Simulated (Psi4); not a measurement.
Method: SAPT0/jun-cc-pVDZ, frozen core run with Psi4 1.11.

Psi4 input:

```
molecule {
0 1
C -0.00000061 0.00000211 -0.00000040
H -0.11379741 0.89589557 -0.60881975
H 0.04926946 -0.87476932 -0.64698267
H 0.91662498 0.07182998 0.58384516
H -0.85209642 -0.09295834 0.67195767
--
0 1
C -4.34748494 -0.88408220 -1.88803725
C -3.89754358 -0.86431947 -0.64235488
H -3.82764864 -0.37357671 -2.68970486
H -5.25438732 -1.41153928 -2.15792618
H -2.99063603 -0.33685050 -0.37250124
H -4.41733829 -1.37481026 0.15934800
units angstrom
symmetry c1
no_reorient
no_com
}
set basis jun-cc-pvdz
set scf_type df
set freeze_core true
energy('sapt0')
```

Part of the output:

```
    SAPT Results
  --------------------------------------------------------------------------------------------------------
    Electrostatics                 -0.35414904 [mEh]      -0.22223188 [kcal/mol]      -0.92981817 [kJ/mol]
      Elst10,r                     -0.35414904 [mEh]      -0.22223188 [kcal/mol]      -0.92981817 [kJ/mol]

    Exchange                        1.28476635 [mEh]       0.80620305 [kcal/mol]       3.37315358 [kJ/mol]
      Exch10                        1.28476635 [mEh]       0.80620305 [kcal/mol]       3.37315358 [kJ/mol]
      Exch10(S^2)                   1.28312871 [mEh]       0.80517542 [kcal/mol]       3.36885395 [kJ/mol]

    Induction                      -0.12974993 [mEh]      -0.08141931 [kcal/mol]      -0.34065838 [kJ/mol]
      Ind20,r                      -0.17143343 [mEh]      -0.10757610 [kcal/mol]      -0.45009841 [kJ/mol]
      Exch-Ind20,r                  0.13038414 [mEh]       0.08181728 [kcal/mol]       0.34232351 [kJ/mol]
      delta HF,r (2)               -0.08870063 [mEh]      -0.05566049 [kcal/mol]      -0.23288348 [kJ/mol]

    Dispersion                     -0.93347730 [mEh]      -0.58576585 [kcal/mol]      -2.45084433 [kJ/mol]
      Disp20                       -1.00841135 [mEh]      -0.63278768 [kcal/mol]      -2.64758365 [kJ/mol]
      Exch-Disp20                   0.07493405 [mEh]       0.04702183 [kcal/mol]       0.19673932 [kJ/mol]
      Disp20 (SS)                  -0.50420568 [mEh]      -0.31639384 [kcal/mol]      -1.32379182 [kJ/mol]
      Disp20 (OS)                  -0.50420568 [mEh]      -0.31639384 [kcal/mol]      -1.32379182 [kJ/mol]
      Exch-Disp20 (SS)              0.04265450 [mEh]       0.02676610 [kcal/mol]       0.11198937 [kJ/mol]
      Exch-Disp20 (OS)              0.03227955 [mEh]       0.02025572 [kcal/mol]       0.08474995 [kJ/mol]

  Total HF                          0.80086739 [mEh]       0.50255187 [kcal/mol]       2.10267703 [kJ/mol]
  Total SAPT0                      -0.13260992 [mEh]      -0.08321398 [kcal/mol]      -0.34816730 [kJ/mol]
```
